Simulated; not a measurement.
One change: `C=C(Cl)C(C)=O` becomes `C=C(C)C(C)=O`.

PBE0-D4/def2-TZVP geometries, multiplicity 1. Each molecule was computed in one conformer, which needn't be the lowest.

```tsv
property	`C=C(Cl)C(C)=O`
HOMO energy (PBE0/def2-TZVPP) / eV	-7.75
size of the dipole moment (ωB97M-V/def2-TZVPP) / D	3.85
HOMO energy (B3LYP/def2-TZVPP) / eV	-7.50
size of the dipole moment (PBE/def2-TZVPP) / D	3.62
HOMO–LUMO gap (PBE/def2-TZVPP) / eV	3.13
HOMO–LUMO gap (B3LYP/def2-TZVPP) / eV	5.29
```

Task: What does the change do to each property? (An estimate is asked.)

Result: Computed: 
```tsv
property	`C=C(C)C(C)=O`	shift
HOMO energy (PBE0/def2-TZVPP) / eV	-7.29	0.46
size of the dipole moment (ωB97M-V/def2-TZVPP) / D	2.78	-1.07
HOMO energy (B3LYP/def2-TZVPP) / eV	-7.05	0.45
size of the dipole moment (PBE/def2-TZVPP) / D	2.64	-0.98
HOMO–LUMO gap (PBE/def2-TZVPP) / eV	3.11	-0.02
HOMO–LUMO gap (B3LYP/def2-TZVPP) / eV	5.28	-0.01
```

Dipoles are sizes alone; their direction can turn.

B3LYP here is the variant with VWN-RPA as its local correlation; programs differ in this.

Positive LUMOs are unbound, so they and the gaps depend on the basis.

Wall-clock times of runs on species here (11 to 14 atoms): PBE0-D4/def2-TZVPP single point (2 runs), 3.1 to 3.9 s each; wB97M-V/def2-TZVPP single point (2 runs), 12 to 15 s each; PBE0-D4/def2-TZVP relaxation (2 runs), 24 to 57 s each. They ran on 4 threads of Arm Neoverse V1 or Arm Neoverse V2. The hosts were shared, so the times are rough. The program was a development build.
